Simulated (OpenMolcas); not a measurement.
# H2S2 (SMILES SS): CASPT2(14,10)/aug-cc-pVDZ (RICD fitting, ipea shift 0.25 Eh, pt2 variant SS)

Wanted: the energy of H2S2. 

The calculation is run with OpenMolcas 26.06.

**1. The system as given**

H2S2: 4 atoms, total charge 0, spin state singlet. SMILES: `SS`. The coordinates come from a PBE0-D4/def2-TZVP relaxation.

Bond lengths: S1–S2 2.046 Å, S1–H3 1.347 Å, S2–H4 1.347 Å. Angles: S1–S2–H4 98.6°, S2–S1–H3 98.6°.

**2. The energy at CASPT2(14,10)/aug-cc-pVDZ (RICD fitting, ipea shift 0.25 Eh, pt2 variant SS)**

step9.inp

```
* H2S2 CASPT2

&GATEWAY
  COORD
  4
  angstrom
  S        0.784480      -0.789210       0.166690
  S        0.060220       1.121560       0.067360
  H       -0.225420      -1.352590       0.856880
  H       -0.619290       1.020250      -1.090950
  BASIS
  aug-cc-pVDZ
  GROUP
  NoSym
  RICD

&SEWARD

&RASSCF
  FILEORB
  $CurrDir/step2.RasOrb
  SPIN
  1
  NACTEL
  14 0 0
  INACTIVE
  10
  RAS2
  10
  ORBLISTING
  Nothing
  ORBAPPEAR
  Compact

&CASPT2
  IMAGINARY
  0.2
```

Started as:

```
$ export MOLCAS_MEM=1860
$ pymolcas step9.inp > step9.log
```

The program printed:

```text
--- Start Module: gateway ---

                                              &GATEWAY

                       available to each process: 1.9 GB of memory, 1 thread

++    Symmetry information:
      ---------------------

                    Character Table for C1

                             E
                    a        1  x, y, xy, Rz, z, xz, Ry, yz, Rx, I
--

++    Basis set information:
      ----------------------

      Basis set label: S.AUG-CC-PVDZ.........

      Electronic valence basis set:
      ------------------
      Associated Effective Charge  16.000000 au
      Associated Actual Charge     16.000000 au
      Nuclear Model: Point charge

      Shell  nPrim  nBasis  Cartesian Spherical Contaminant
         s      13       5        X
         p       9       4        X
         d       2       2                 X

      Basis set label: H.AUG-CC-PVDZ.........

      Electronic valence basis set:
      ------------------
      Associated Effective Charge   1.000000 au
      Associated Actual Charge      1.000000 au
      Nuclear Model: Point charge

      Shell  nPrim  nBasis  Cartesian Spherical Contaminant
         s       5       3        X
         p       2       2        X
--

++    Molecular structure info:
      -------------------------

                    ************************************************
                    **** Cartesian Coordinates / bohr, angstrom ****
                    ************************************************

     Center  Label                x              y              z                     x              y              z
        1      S1               1.482452      -1.491391       0.314998              0.784480      -0.789210       0.166690
        2      S2               0.113799       2.119441       0.127292              0.060220       1.121560       0.067360
        3      H3              -0.425982      -2.556025       1.619269             -0.225420      -1.352590       0.856880
        4      H4              -1.170288       1.927993      -2.061597             -0.619290       1.020250      -1.090950

                    ***************************************
                    *    InterNuclear Distances / bohr    *
                    ***************************************

               1 S1            2 S2            3 H3            4 H4
    1 S1       0.000000
    2 S2       3.866077        0.000000
    3 H3       2.544934        4.937341        0.000000
    4 H4       4.937350        2.544949        5.848861        0.000000

                    *******************************************
                    *    InterNuclear Distances / angstrom    *
                    *******************************************

               1 S1            2 S2            3 H3            4 H4
    1 S1       0.000000
    2 S2       2.045840        0.000000
    3 H3       1.346721        2.612729        0.000000
    4 H4       2.612733        1.346729        3.095084        0.000000
--

            Nuclear Potential Energy             85.44314336 au

--- Stop Module: gateway /rc=_RC_ALL_IS_WELL_ ---

--- Start Module: seward ---

                                              &SEWARD

                       available to each process: 1.9 GB of memory, 1 thread

               SEWARD will generate:
                  Multipole Moment integrals up to order  2
                  Kinetic Energy integrals
                  Nuclear Attraction integrals (point charge)
                  One-Electron Hamiltonian integrals
                  Velocity integrals
                  Orbital angular momentum around (  0.7493   0.2948   0.2076 )
                  Velocity quadrupole around (  0.7493   0.2948   0.2076 )
                  RI decomposed two-electron repulsion integrals stored Cholesky style
                   - acCD auxiliary basis
                   - CD Threshold:   1.00E-04

                   Integrals are discarded if absolute value <: 1.00E-14
                   Integral cutoff threshold is set to       <: 1.00E-16

            Nuclear Potential Energy             85.44314336 au

      Basis set specifications :
      Symmetry species         a
      Basis functions           72

--- Stop Module: seward /rc=_RC_ALL_IS_WELL_ ---

--- Start Module: rasscf ---

                                              &RASSCF

                       available to each process: 1.9 GB of memory, 1 thread

      Header of the ONEINT file:
      --------------------------

      OrdInt status: non-squared

      Cartesian coordinates in angstrom:
      -----------------------------------------------------
      No.  Label        X            Y            Z
      -----------------------------------------------------
       1   S1         0.78448000  -0.78921000   0.16669000
       2   S2         0.06022000   1.12156000   0.06736000
       3   H3        -0.22542000  -1.35259000   0.85688000
       4   H4        -0.61929000   1.02025000  -1.09095000
      -----------------------------------------------------
      Nuclear repulsion energy =   85.44314336

++    Wave function specifications:
      -----------------------------

      Number of closed shell electrons          20
      Number of electrons in active shells      14
      Max number of holes in RAS1 space          0
      Max nr of electrons in RAS3 space          0
      Number of inactive orbitals               10
      Number of active orbitals                 10
      Number of secondary orbitals              52
      Spin quantum number                      0.0
      State symmetry                             1
--

++    Orbital specifications:
      -----------------------

      Symmetry species                           1
                                                 a
      Frozen orbitals                            0
      Inactive orbitals                         10
      Active orbitals                           10
      RAS1 orbitals                              0
      RAS2 orbitals                             10
      RAS3 orbitals                              0
      Secondary orbitals                        52
      Deleted orbitals                           0
      Number of basis functions                 72
--

++    CI expansion specifications:
      ----------------------------

      Number of CSFs                          4950
      Number of spin combinations             7260
      Number of determinants                 14400
      Number of root(s) required                 1
      Root chosen for geometry opt.              1
      CI root used                               1

      highest root included in the CI            1
      max. size of the explicit Hamiltonian    200
--

++    Optimization specifications:
      ----------------------------

      RASSCF algorithm: LK RI/DF
      Maximum number of macro iterations       200
      Maximum number of SX iterations          100
      Threshold for RASSCF energy            1.000E-08
      Threshold for max MO rotation          1.000E-01
      Threshold for max BLB element          1.000E-04
      Level shift parameter                  5.000E-01
      Make Quasi-Newton update
--

      The MO-coefficients are taken from the file:
      step2.RasOrb
      Title: RASSCF average (pseudo-natural) orbitals

      Total molecular charge    0.00

      ************************************************************************************************************************
      *                                            Wave function control section                                             *
      ************************************************************************************************************************

                                         RASSCF iterations: Energy and convergence statistics
                                         ----------------------------------------------------

          iter iter root      energy       change     param      element    value   shift minimum  type update hh:mm:ss
 Nr of preliminary CI iterations:   4
        1   1    6    1  -796.28498938    0.00E+00   3.61E-04   16  47 1 -7.90E-05   0.02   0.00    SX    NO    0:00:00
        2   1    5    1  -796.28498949   -1.14E-07*  1.37E-04   16  47 1 -1.66E-05   0.02   0.00    SX    NO    0:00:00
        3   1    5    1  -796.28498951   -1.80E-08*  7.23E-05   13  72 1  7.43E-06   0.02   0.00    SX    NO    0:00:00
        4   7    6    1  -796.28499336   -3.85E-06* -2.35E-04   16  47 1  5.83E-05   0.02   0.00    SX    NO    0:00:00
        5   3    5    1  -796.28499342   -5.68E-08* -1.82E-04   16  47 1  2.30E-05   0.02   1.77    LS   YES    0:00:00
        6   3    5    1  -796.28499343   -1.35E-08*  9.35E-05    9  19 1  1.50E-05   0.02   1.01    QN   YES    0:00:00
        7   2    5    1  -796.28499344   -6.84E-09   9.33E-05   16  47 1 -5.39E-06   0.02   1.84    QN   YES    0:00:00
      Convergence after  7 iterations
        8   3    5    1  -796.28499344   -3.28E-09   9.33E-05   15  61 1  2.16E-06   0.02   1.84    QN   YES    0:00:00

      ************************************************************************************************************************
                                                      Wave function printout:
                       occupation of active orbitals, and spin coupling of open shells (u,d: Spin up or down)
      ************************************************************************************************************************

      Note: transformation to natural orbitals
      has been made, which may change the order of the CSFs.

      printout of CI-coefficients larger than  0.05 for root  1
      energy=    -796.284993
      conf/sym  1111111111     Coeff  Weight
             1  2222222000  -0.97729 0.95510
           456  2222022002   0.10390 0.01080
           676  2220222200   0.05088 0.00259
           680  2220222020   0.05080 0.00258
           727  22ud222ud0   0.09831 0.00967
           876  2202222200   0.05200 0.00270

      Natural orbitals and occupation numbers for root  1
      sym 1:   1.996580   1.995196   1.975871   1.975962   1.969710   1.997579   1.997867   0.028000   0.026992   0.036243

      ************************************************************************************************************************
      *                                                    Final results                                                     *
      ************************************************************************************************************************

++    Final optimization conditions:
      ------------------------------

      Average CI energy                            -796.28499344
      RASSCF energy for state  1                   -796.28499344
      Super-CI energy                                -0.00000000
      RASSCF energy change                            0.00000000
      Max change in MO coefficients              -3.388E-04
      Max non-diagonal density matrix element     9.334E-05
      Maximum BLB matrix element                  2.162E-06
      (orbital pair  15,  61 in symmetry   1)
      Norm of electronic gradient            1.112E-05
--

      Final state energy(ies):
      ------------------------

::    RASSCF root number  1 Total energy:   -796.28499344
      Von Neumann Entropy (Root   1) =  0.34033

      Mulliken population analysis for root number:  1
      -----------------------------------------------

++    Molecular charges:
      ------------------

      Mulliken charges per centre
      ---------------------------

                S1      S2      H3      H4
      Total   16.1723 16.1723  0.8277  0.8277

      N-E     -0.1723 -0.1723  0.1723  0.1723

      Total electronic charge=   34.000000

      Total            charge=   -0.000000
--

      Expectation values of various properties for root number:  1
      -----------------------------------------------------------

++    Molecular properties:
      ---------------------

      Charge (e):
                      =   -0.0000
      Dipole Moment (debye):
      Origin of the operator (angstrom)=    0.3965    0.1560    0.1099
                   X= -1.1255E+00               Y= -4.4283E-01               Z= -3.1187E-01           Total=  1.2491E+00
      Quadrupole Moment (debye*angstrom):
      Origin of the operator (angstrom)=    0.3965    0.1560    0.1099
                  XX= -2.7627E+01              XY=  1.1210E-01              XZ=  6.9297E-01              YY= -2.6266E+01
                  YZ= -2.0021E+00              ZZ= -2.7049E+01
      In traceless form (debye*angstrom)
                  XX= -9.6965E-01              XY=  1.6815E-01              XZ=  1.0395E+00              YY=  1.0722E+00
                  YZ= -3.0032E+00              ZZ= -1.0253E-01
--

      Average orbitals are written to the RASORB file
      Natural orbitals for root   1 are written to the RASORB.1 file
      Spin density orbitals for root   1 are written to the SPDORB.1 file

--- Stop Module: rasscf /rc=_RC_ALL_IS_WELL_ ---
--- Module rasscf spent 2 seconds ---

--- Start Module: caspt2 ---

                                              &CASPT2

                       available to each process: 1.9 GB of memory, 1 thread

++    Wave function specifications:
      -----------------------------

      Number of closed shell electrons           0
      Number of electrons in active shells      14
      Max number of holes in RAS1 space          0
      Max number of electrons in RAS3 space      0
      Number of inactive orbitals                0
      Number of active orbitals                 10
      Number of secondary orbitals              52
      Spin quantum number                      0.0
      State symmetry                             1
      Number of CSFs                          4950
      Number of CASSCF root(s) available         1
      CASPT2 state passed to geometry opt.       1
      A file JOBMIX will be created
      This is a CASSCF or RASSCF reference function
--

++    Orbital specifications:
      -----------------------

      Symmetry species                           1
                                                 a
      Frozen orbitals                           10
      Inactive orbitals                          0
      Active orbitals                           10
      Secondary orbitals                        52
      Deleted orbitals                           0
      Number of basis functions                 72
--

++    CASPT2 specifications:
      ----------------------

      Type of calculation                        SS-CASPT2
      Fock operator                              state-specific
      IPEA shift                                 0.25
      Real shift                                 0.00
      Imaginary shift                            0.20
      The input orbitals will be transformed to quasi-canonical
--

--------------------------------------------------------------------------------
 Estimated memory requirements:
  POLY3 :                  1094700
  RHS:                      416956
  SIGMA :                   553160
  PRPCTL:                        0
 Available workspace:    232453904

++ CASPT2 computation for group   1

********************************************************************************
 Multi-State initialization phase begins for group   1
--------------------------------------------------------------------------------
********************************************************************************
 Compute H0 matrices for state    1
--------------------------------------------------------------------------------
--------------------------------------------------------------------------------
 H0 matrices have been computed.

********************************************************************************
  CASPT2 EQUATION SOLUTION
--------------------------------------------------------------------------------

  Total nr of CASPT2 parameters:
   Before reduction:      187460
   After  reduction:      186940

 Variance of |WF0>:       0.6108528508

 The contributions to the second order correlation energy in atomic units.
-----------------------------------------------------------------------------------------------------------------------------
  IT.      VJTU        VJTI        ATVX        AIVX        VJAI        BVAT        BJAT        BJAI        TOTAL       RNORM
-----------------------------------------------------------------------------------------------------------------------------
   1     0.000000    0.000000   -0.081697    0.000000    0.000000   -0.155796    0.000000    0.000000   -0.237492    0.008377
   2     0.000000    0.000000   -0.083038    0.000000    0.000000   -0.156029    0.000000    0.000000   -0.239068    0.000691
   3     0.000000    0.000000   -0.083039    0.000000    0.000000   -0.156038    0.000000    0.000000   -0.239077    0.000094
   4     0.000000    0.000000   -0.083032    0.000000    0.000000   -0.156037    0.000000    0.000000   -0.239068    0.000009
   5     0.000000    0.000000   -0.083032    0.000000    0.000000   -0.156037    0.000000    0.000000   -0.239068    0.000001
-----------------------------------------------------------------------------------------------------------------------------

  FINAL CASPT2 RESULT:

      Reference energy:        -796.2849934439
      E2 (Non-variational):      -0.2390684317
      Shift correction:          -0.0019997635
      E2 (Variational):          -0.2410681951
      Total energy:            -796.5260616390
      Residual norm:              0.0000001724
      Reference weight:           0.90529

      Contributions to the CASPT2 correlation energy
      Active & Virtual Only:         -0.2390684317
      One Inactive Excited:           0.0000000000
      Two Inactive Excited:           0.0000000000

++ Denominators, etc.
--------------------------------------------------------------------------------------------------------------
 Report on small energy denominators, large coefficients, and large energy contributions.
CASE  SYMM ACTIVE-MIX  NON-ACTIVE INDICES          DENOMINATOR     RHS VALUE       COEFFICIENT     CONTRIBUTION
ATVX     1  Mu1.0012  Se1.032                       1.34638740     -0.03904429      0.02945202     -0.00114993
ATVX     1  Mu1.0013  Se1.033                       1.36112896      0.03874410     -0.02883718     -0.00111727
ATVX     1  Mu1.0059  Se1.034                       1.69723347     -0.04091886      0.02512180     -0.00102796
--

   (Skipping property calculation,
    use PROP keyword to activate)
--

  Total CASPT2 energies:
::    CASPT2 Root  1     Total energy:   -796.52606164

  A NEW JOBIPH FILE NAMED 'JOBMIX' IS PREPARED.
********************************************************************************
--- Stop Module: caspt2 /rc=_RC_ALL_IS_WELL_ ---
--- Module caspt2 spent 4 seconds ---

.##################.
.# Happy landing! #.
.##################.

    Timing: Wall=8.12 User=7.66 System=0.45
```

Wall time 8.4 s (1 thread of Arm Neoverse V1, shared host); peak memory 0.083 GiB.

**3. Results**

At CASPT2(14,10)/aug-cc-pVDZ (RICD fitting, ipea shift 0.25 Eh, pt2 variant SS), 10 core orbitals frozen:

| quantity | value |
| --- | --- |
| total energy | -796.52606 Eh |
| dipole moment (CASSCF density) | 1.25 D |
